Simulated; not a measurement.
`CC(N)=C=O` → `NC=C=O` + `[CH2]` (triplet) at 600 K and 1 bar (formal loss of a carbene).

Program: an electronic-structure code. Geometries: PBE0-D4/def2-TZVP. ΔE: electronic, gas phase. CBS: MP2 limit from def2 TZ/QZ plus the TZ coupled-cluster correction, frozen cores. This one scheme is used for every species. Triplets are unrestricted, without spin–orbit coupling. Each species was taken in one conformer, which may not be the lowest.

| species | CCSD(T)/CBS energy (Eh) | H − E (kJ/mol) | S (J/(mol·K)) |
| --- | --- | --- | --- |
| `CC(N)=C=O` | -246.98837 | 259.5 | 398.0 |
| `NC=C=O` | -207.72389 | 172.3 | 341.8 |
| `[CH2]` (triplet) | -39.09499 | 66.5 | 220.8 |

H − E and S are ideal-gas, rigid-rotor, harmonic terms from PBE0-D4/def2-TZVP, for one conformer and one mirror image of each species, with the whole ground term of open shells counted as degenerate. 1 Eh = 2625.50 kJ/mol, R = 8.31446 J/(mol·K).

Task: By hand: ΔE, ΔH, ΔS and ΔG.

Result: ΔE = (-207.72389) + (-39.09499) − (-246.98837) = 0.16949 Eh = 445.0 kJ/mol. Δ(H − E) = 172.3 + 66.5 − 259.5 = -20.7, so ΔH = 424.3 kJ/mol. ΔS = 341.8 + 220.8 − 398.0 = 164.6 J/(mol·K). ΔG = 424.3 − 600 × (164.6)/1000 = 325.5 kJ/mol.

Task: By hand: the equilibrium constant, and the temperature at which ΔG would vanish if ΔH and ΔS stayed fixed.

Result: log₁₀ K = −ΔG/(RT ln 10) = -28.3. ΔG = 0 at ΔH/ΔS = 2578 K, far beyond where these terms or the molecules hold.

The number of gas molecules changes by +1, which sets the sign of ΔS. A doubt of 5 kJ/mol in ΔE shifts log₁₀ K by 0.4 here. Other conformers and mirror images would add mixing entropy, several J/(mol·K) or more a flexible species. A triplet takes part, so the spin changes. These are equilibria of isolated gas molecules and say nothing of rates. Largest T1 diagnostic: 0.015 (customary marks: 0.02 for closed shells, 0.045 for open ones).

Wall-clock times of runs on species here (3 to 10 atoms): PBE0-D4/def2-TZVP relaxation (3 runs), 2.4 to 41 s each; PBE0-D4/def2-TZVP vibrational analysis (3 runs), 1.9 s to 3.2 min each. They ran on 2 threads of various AMD EPYC and Arm Neoverse processors. The hosts were shared, and the program was a development build.
